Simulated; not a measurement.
Species: C$_{5}$H$_{9}$O (charge 0, doublet). It need not be the lowest isomer of its formula. SMILES: [CH2]C(=O)CCC
Geometry from a B3LYP-D3(BJ)/def2-TZVP optimisation:
```xyz
15

C      2.5775     0.6360    -0.5452
C      1.3859    -0.2012    -0.0909
C      0.0685     0.5504    -0.2131
C     -1.1465    -0.2491     0.2299
O     -1.0474    -1.4035     0.6479
C     -2.4316     0.3853     0.1475
H      2.6730     1.5472     0.0506
H      2.4765     0.9359    -1.5914
H      3.5105     0.0783    -0.4493
H      1.3267    -1.1219    -0.6753
H      1.5206    -0.5185     0.9453
H     -0.0965     0.8723    -1.2483
H      0.0976     1.4763     0.3737
H     -2.5462     1.3982    -0.2159
H     -3.3067    -0.1684     0.4584
```
Charge 0, spin multiplicity 2.
Markedly spin-contaminated UHF reference, which strains HF, MP2 and, less, CCSD(T): [CH2]C(=O)CCC.

Wanted: enthalpy of formation at 298 K (from the atomisation energy, B3LYP-D3(BJ)/def2-TZVP harmonic zero-point and thermal terms from the program, and the atoms' enthalpies of formation in the G2/97 table; no spin-orbit terms, and no core term in the frozen-core levels), in kJ/mol. Correlated levels leave the core frozen unless marked. UHF or UKS for open shells. Spin-orbit coupling is left out. Non-relativistic. The coupled-cluster limit lacks core correlation, which all-electron functionals hold. CBS marks a two-point X^-3 extrapolation of the correlation energy; Hartree-Fock from the larger set. The bracket is a focal-point correction in the basis named.

| level | program | enthalpy of formation at 298 K (kJ/mol) |
|---|---|---|
| HF/STO-3G | unnamed code | 581.2 |

### Question
Predict the RI-MP2/CBS(cc-pVTZ,cc-pVQZ)+[CCSD(T)-MP2]/cc-pVTZ result.

### Answer
-62.7 kJ/mol
